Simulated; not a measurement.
# FSi (charge +1): active-space calculation from a Python script

Wanted for FSi (charge +1): an active-space calculation.

Computed with an electronic-structure code through its Python package. Level of theory: SC-NEVPT2/6-31G*.

**1. The structure**

Bond lengths: Si1–F2 1.830 Å.

The script holds or builds the structure itself.

**2. The code**

cas_fsi.py

```python
"""Static correlation in FSi(+): natural occupations of an active space."""

import dft

config = {
    "basis_set": "6-31G*",
    "charge": 1,
}

GEOMETRY = """
Si    0.00000    0.00000    0.00000
F     0.00000    0.00000    1.83000
"""

geometry = dft.Crystal.molecule()
for line in GEOMETRY.strip().splitlines():
    symbol, *xyz = line.split()
    geometry = geometry.atom(symbol, [float(v) for v in xyz])

base = (
    geometry.calculation()
    .basis(gaussian=config["basis_set"])
    .charge(config["charge"])
    .correlation(active_electrons=4, active_orbitals=4)
)
for method in ["sc_nevpt2"]:
    report = (base if method is None else base.correlation(method)).run().report
    space = report["configurations"]
    state = space["states"][0]
    print(method or "casscf", f"total {report['free_energy_ev'] / 27.211386246:.6f} Ha, active-space state {state['energy']['hartree']:.6f} Ha, mean field {report['reference_energy_ev'] / 27.211386246:.6f} Ha")
    print("  determinants", state["n_determinants"], " natural occupations", [round(n, 3) for n in space["natural_occupations"]])
print("effectively unpaired electrons, sum of min(n, 2 - n):", round(sum(min(n, 2 - n) for n in space["natural_occupations"]), 3))
```

**3. What the engine is handed**

The package turns the script's settings into the engine's input:

```yaml
crystal:
  periodic: [false, false, false]
  atoms:
    - { symbol: Si, position_ang: [0.0, 0.0, 0.0] }
    - { symbol: F, position_ang: [0.0, 0.0, 1.83] }
basis:
  gaussian:
    orbitals: "6-31G*"
total_charge: 1.0
correlation:
  method: sc_nevpt2
  active_space:
    window:
      electrons: 4
      orbitals: 4
```

**4. Running it**

On the command line:

```console
python cas_fsi.py
```

Standard output:

```text
RunWarning: the results are in doubt because another end's mean lies 0.744 eV lower, and its corrected mean 0.438 eV higher
sc_nevpt2 total -388.283230 Ha, active-space state -388.071629 Ha, mean field -388.038733 Ha
  determinants 10  natural occupations [2.0, 1.906, 0.047, 0.047]
effectively unpaired electrons, sum of min(n, 2 - n): 0.188
```

(Warnings from the package without file and line.)

Wall time 1.4 s (1 thread of Arm Neoverse V1, shared host); peak memory 0.13 GiB.

**5. Size and end state of the run**

From the engine's report, whether the script printed it or not:

| item | value |
| --- | --- |
| SCF cycles in all | 29 |
| orbitals | 34 |
| total energy (eV) | -10565.72494 |

**6. Summary of results**

| quantity | value |
| --- | --- |
| total energy | -10565.7249 eV |
| natural occupations | 2, 1.906, 0.047, 0.047 |

What this shows: The natural occupations stay near whole numbers, so one determinant describes the state well. Caveats:
- The geometry is a force-field or estimated start, not a minimum of this method, and the basis set is short of its limit. The active space starts as a window about the frontier orbitals and is then optimised, not chosen by chemistry.
- The spin state was assumed, and another may lie lower.
- A lower CASSCF solution was found and passed over, so the printed active-space state isn't the lowest.
